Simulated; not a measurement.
Two isomers of C3H6FNO: A = `C=NC(C)(O)F`, B = `NC/C(O)=C\F`.

Calculated with an electronic-structure code (gas phase, PBE0-D4/def2-TZVP geometries, no zero-point term in ΔE). CCSD(T)/CBS adds triple-zeta CCSD(T) − MP2 to the extrapolated MP2 energy (def2 sets, frozen cores). Functionals use def2-TZVPP. One conformer a species, not always the lowest.

Problem. Which is lower in electronic energy at CCSD(T)/CBS, and by how much? (Best estimate.)

Solution. Computed: A, by 11.9 kcal/mol.

Problem. Give E(B) − E(A) in kcal/mol with MP2/def2-TZVPP, PBE-D4, r2SCAN-D4, CCSD/def2-TZVPP, HF/def2-TZVPP, ωB97M-V, PBE0-D4. (Estimate.)

Solution. The program gave: MP2/def2-TZVPP 12.4, PBE-D4 7.9, r2SCAN-D4 11.0, CCSD/def2-TZVPP 12.7, HF/def2-TZVPP 15.3, ωB97M-V 11.3, PBE0-D4 8.7. None reverses the order clearly.

Largest T1 diagnostic: 0.012.

In def2-TZVPP, CCSD(T) changes the Hartree–Fock value by −2.7 kcal/mol (the triples alone add −0.1 kcal/mol) and MP2 changes it by −2.9 kcal/mol. From PBE to PBE0 (25 % exact exchange), in def2-TZVPP and without D4, E(B) − E(A) moves by +0.8 kcal/mol.

Wall times of runs on species here (12 atoms): PBE0-D4/def2-TZVPP single point (2 runs), 2.5 to 2.7 s each; CCSD(T)/def2-TZVPP single point (2 runs), 2.7 to 4.6 min each. They ran on 4 threads of Arm Neoverse V2 (where recorded). Some hosts were shared, so the times are rough. The program was a development build.
